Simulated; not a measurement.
# C3H2ClF (SMILES FC1=CC1Cl) at 5 levels

Aim: a comparison of 5 runs (B2PLYP/def2-SVP, BLYP/def2-SVP, PBE/def2-SVP, PBE0/def2-SVP, RPA@PBE0/def2-SVP) of C3H2ClF. 

Program for the calculation: unnamed code.

70 further runs of the same task are left out: 70 set aside as unsound or not needed. Runs told in other sessions of the task aren't counted.

### Step 1. The system as given

C3H2ClF has 7 atoms, charge 0, and is taken as a singlet. SMILES: `FC1=CC1Cl`. The C4–H7 distance was set to 1.412 Å, away from the relaxed value.

Bond lengths: F1–C2 1.299 Å, C2–C3 1.288 Å, C2–C4 1.439 Å, C3–C4 1.503 Å, C4–Cl5 1.797 Å, C3–H6 1.075 Å. Angles: F1–C2–C3 149.0°, F1–C2–C4 144.3°, C3–C2–C4 66.6°, C2–C3–C4 61.5°, C2–C4–C3 51.9°, C2–C4–Cl5 120.4°, C3–C4–Cl5 119.9°, C2–C3–H6 154.3°, C4–C3–H6 144.1°. A long bond or contact: C4–H7 1.412 Å.

### Step 2. A single-point energy at B2PLYP/def2-SVP (run 1)

The input, input.yaml:

```yaml
crystal:
  periodic: [false, false, false]
  atoms:
    - {symbol: F, position_ang: [0.195757, -2.280121, -0.181811]}
    - {symbol: C, position_ang: [0.034557, -1.037021, 0.159489]}
    - {symbol: C, position_ang: [-0.065543, -0.152321, 1.089789]}
    - {symbol: C, position_ang: [-0.219543, 0.288479, -0.339011]}
    - {symbol: Cl, position_ang: [-1.843843, 0.726379, -0.970311]}
    - {symbol: H, position_ang: [-0.096343, 0.180079, 2.111889]}
    - {symbol: H, position_ang: [0.734800, 1.092800, -1.000200]}
basis:
  gaussian:
    orbitals: def2-SVP
hamiltonian:
  xc: {name: B2PLYP}
correlation:
  frozen_orbitals: {C: 1, Cl: 5, F: 1, H: 0}
accuracy: high
output: {orbitals: {seedname: orbitals}}
```

Command:

```sh
$ dft run input.yaml --threads 1 --pin off --max-ram 2610MiB --events-out events.jsonl --progress --plain --runs-dir runs
```

The program printed:

```text
Warning: RAYON_NUM_THREADS=1 ignored (pool sized by the plan → 1); use --threads N
Functional definition: B2PLYP
  name "B2PLYP"
  parameter a = 0.53
  parameter c = 0.27
  exchange = (1 - a)*b88_x + a*exact_x
  correlation = (1 - c)*lyp_c + c*(mp2_os + mp2_ss)
1844 factors; integrals over basis functions are off by at most 3.7e-9 eV
mean field evaluation 1: about -18352.9542 eV, gradient 2.8e1 eV
mean field evaluation 2: about -18353.0316 eV, gradient 2.8e1 eV
mean field evaluation 4: about -18354.7779 eV, gradient 4.6e0 eV
mean field evaluation 8: about -18354.8322 eV, gradient 3.1e-1 eV
mean field evaluation 16: about -18354.8324 eV, gradient 2.4e-4 eV
mean field -18354.83241274 eV, -674.5276498159 hartree, gradient 9.9e-8 eV, S^2 0.000000; 0 other end points of the search recorded, 0 dependent functions left out
9 core orbitals not correlated: weight in the atoms' cores, before any rotation towards them, 1.000 or more for the frozen orbitals, at most 0.000 for the correlated occupied ones
reference -18354.83243408 eV, -674.5276506003 hartree; 14, 14 occupied and 61, 61 virtual orbitals, 1844 factors
second order -23.73412475 eV of doubles, -0.00000000 eV of singles
Total energy: -18361.24064777 eV, -674.7631481095 hartree
```

It took 4.5 s on 1 thread of Intel Xeon 6975P-C (Granite Rapids), shared host; peak memory 0.28 GiB.

### Step 3. The energy at BLYP/def2-SVP (run 2)

The input, job.yaml:

```yaml
crystal:
  periodic: [false, false, false]
  atoms:
    - {symbol: F, position_ang: [0.195757, -2.280121, -0.181811]}
    - {symbol: C, position_ang: [0.034557, -1.037021, 0.159489]}
    - {symbol: C, position_ang: [-0.065543, -0.152321, 1.089789]}
    - {symbol: C, position_ang: [-0.219543, 0.288479, -0.339011]}
    - {symbol: Cl, position_ang: [-1.843843, 0.726379, -0.970311]}
    - {symbol: H, position_ang: [-0.096343, 0.180079, 2.111889]}
    - {symbol: H, position_ang: [0.734800, 1.092800, -1.000200]}
basis:
  gaussian:
    orbitals: def2-SVP
hamiltonian:
  xc: {name: BLYP}
accuracy: high
output:
  orbitals: {seedname: orbitals}
```

Command:

```sh
$ dft run job.yaml --threads 1 --pin off --max-ram 2610MiB --events-out events.jsonl --progress --plain --runs-dir runs
```

The program printed:

```text
Warning: RAYON_NUM_THREADS=1 ignored (pool sized by the plan → 1); use --threads N
Functional definition: BLYP
  name "BLYP"
  parameter beta = 0.0042
  parameter a = 0.04918
  parameter b = 0.132
  parameter c = 0.2533
  parameter d = 0.349
  exchange = b88_x(beta = beta)
  correlation = lyp_c(a = a, b = b, c = c, d = d)
1844 factors; integrals over basis functions are off by at most 3.7e-9 eV
mean field evaluation 1: about -18362.6338 eV, gradient 5.1e1 eV
mean field evaluation 2: about -18349.9218 eV, gradient 8.3e1 eV
mean field evaluation 4: about -18369.1624 eV, gradient 6.4e0 eV
mean field evaluation 8: about -18369.2454 eV, gradient 9.6e-1 eV
mean field evaluation 16: about -18369.2477 eV, gradient 4.2e-5 eV
mean field -18369.24766380 eV, -675.0574005213 hartree, gradient 4.8e-8 eV, S^2 0.000000; 0 other end points of the search recorded, 0 dependent functions left out
reference -18369.24771044 eV, -675.0574022355 hartree; 23, 23 occupied and 61, 61 virtual orbitals, 1844 factors
Total energy: -18369.24771044 eV, -675.0574022355 hartree
```

Wall time 2.6 s (1 thread of Intel Xeon 6975P-C (Granite Rapids), shared host); peak memory 0.22 GiB.

Run 3 isn't shown in full; the table further down has it.

### Step 4. A single-point energy at PBE0/def2-SVP (run 4)

The input, in.yaml:

```yaml
crystal:
  periodic: [false, false, false]
  atoms:
    - {symbol: F, position_ang: [0.195757, -2.280121, -0.181811]}
    - {symbol: C, position_ang: [0.034557, -1.037021, 0.159489]}
    - {symbol: C, position_ang: [-0.065543, -0.152321, 1.089789]}
    - {symbol: C, position_ang: [-0.219543, 0.288479, -0.339011]}
    - {symbol: Cl, position_ang: [-1.843843, 0.726379, -0.970311]}
    - {symbol: H, position_ang: [-0.096343, 0.180079, 2.111889]}
    - {symbol: H, position_ang: [0.734800, 1.092800, -1.000200]}
basis:
  gaussian: {orbitals: def2-SVP}
hamiltonian: {xc: pbe0}
output: {orbitals: {seedname: orbitals}}
total_charge: 0
accuracy: high
```

Command:

```sh
$ dft run in.yaml --threads 1 --pin off --max-ram 2610MiB --events-out events.jsonl --progress --plain --runs-dir runs
```

The program printed:

```text
Warning: RAYON_NUM_THREADS=1 ignored (pool sized by the plan → 1); use --threads N
Functional definition: PBE0
  name "PBE0"
  parameter a = 0.25
  parameter kappa = 0.804
  parameter beta = 0.06672455060314922
  exchange = (1 - a)*pbe_x(kappa = kappa, mu = beta*pi^2/3) + a*exact_x
  correlation = pbe_c(beta = beta)
1844 factors; integrals over basis functions are off by at most 3.7e-9 eV
mean field evaluation 1: about -18357.2114 eV, gradient 3.6e1 eV
mean field evaluation 2: about -18355.8222 eV, gradient 4.2e1 eV
mean field evaluation 4: about -18360.2268 eV, gradient 1.9e0 eV
mean field evaluation 8: about -18360.4649 eV, gradient 5.2e-1 eV
mean field evaluation 16: about -18360.4655 eV, gradient 7.7e-5 eV
mean field -18360.46548272 eV, -674.7346613196 hartree, gradient 2.4e-8 eV, S^2 0.000000; 0 other end points of the search recorded, 0 dependent functions left out
reference -18360.46548454 eV, -674.7346613862 hartree; 23, 23 occupied and 61, 61 virtual orbitals, 1844 factors
Total energy: -18360.46548454 eV, -674.7346613862 hartree
```

Wall time 3.3 s (1 thread of Intel Xeon 6975P-C (Granite Rapids), shared host); peak memory 0.27 GiB.

### Step 5. The energy at RPA@PBE0/def2-SVP (run 5)

Edit in.yaml of step 4 so:

```diff
@@ -11,6 +11,10 @@
 basis:
-  gaussian: {orbitals: def2-SVP}
-hamiltonian: {xc: pbe0}
-output: {orbitals: {seedname: orbitals}}
+  gaussian:
+    orbitals: def2-SVP
 total_charge: 0
+hamiltonian:
+  xc: {name: PBE0}
+correlation:
+  method: rpa
+  frozen_orbitals: {C: 1, Cl: 5, F: 1, H: 0}
 accuracy: high
```

Command:

```sh
$ dft run in.yaml --threads 1 --pin off --max-ram 2610MiB --events-out events.jsonl --progress --plain --runs-dir runs
```

The program printed:

```text
Warning: RAYON_NUM_THREADS=1 ignored (pool sized by the plan → 1); use --threads N
[... 7 set-up lines as earlier in the session ...]
1844 factors; integrals over basis functions are off by at most 3.7e-9 eV
mean field evaluation 1: about -18357.2114 eV, gradient 3.6e1 eV
mean field evaluation 2: about -18357.4828 eV, gradient 3.5e1 eV
mean field evaluation 4: about -18360.2632 eV, gradient 9.7e0 eV
mean field evaluation 8: about -18360.4645 eV, gradient 6.5e-1 eV
mean field evaluation 16: about -18360.4655 eV, gradient 2.1e-4 eV
mean field -18360.46548272 eV, -674.7346613196 hartree, gradient 1.7e-8 eV, S^2 0.000000; 0 other end points of the search recorded, 0 dependent functions left out
9 core orbitals not correlated: weight in the atoms' cores, before any rotation towards them, 1.000 or more for the frozen orbitals, at most 0.000 for the correlated occupied ones
reference -18319.06193564 eV, -673.2131090286 hartree; 14, 14 occupied and 61, 61 virtual orbitals, 1844 factors
Total energy: -18346.05757545 eV, -674.2051804934 hartree
```

Run time: 5.7 s. Hardware: 1 thread of Intel Xeon 6975P-C (Granite Rapids), shared host; peak memory 0.3 GiB.

### Step 6. All runs side by side

| run | level | frozen core orbitals | energy (Eh) | HOMO energy (eV) | LUMO energy (eV) | HOMO–LUMO gap (eV) | wall time |
| --- | --- | --- | --- | --- | --- | --- | --- |
| 1 | B2PLYP/def2-SVP | 9 | -674.763148 | -8.89 | 1.53 | 10.42 | 4.5 s |
| 2 | BLYP/def2-SVP | – | -675.057402 | -6.35 | -0.90 | 5.45 | 2.6 s |
| 3 | PBE/def2-SVP | – | -674.695689 | -6.56 | -1.09 | 5.48 | 2.6 s |
| 4 | PBE0/def2-SVP | – | -674.734661 | -7.96 | -0.05 | 7.91 | 3.3 s |
| 5 | RPA@PBE0/def2-SVP | 9 | -674.205180 | – | – | – | 5.7 s |

### Step 7. Outcome

| quantity | value |
| --- | --- |
| run 5: total energy | -674.20518 Eh |
| run 5: RPA correlation energy (valence) | -992.1 mEh |

In words: Over runs 1, 2, 3, 4 the HOMO–LUMO gap runs from 5.45 eV (BLYP/def2-SVP) to 10.42 eV (B2PLYP/def2-SVP). A double hybrid's value is that of its SCF part. Totals of different functionals can't be ranked against each other. All runs together took 19 s, the longest 5.7 s.
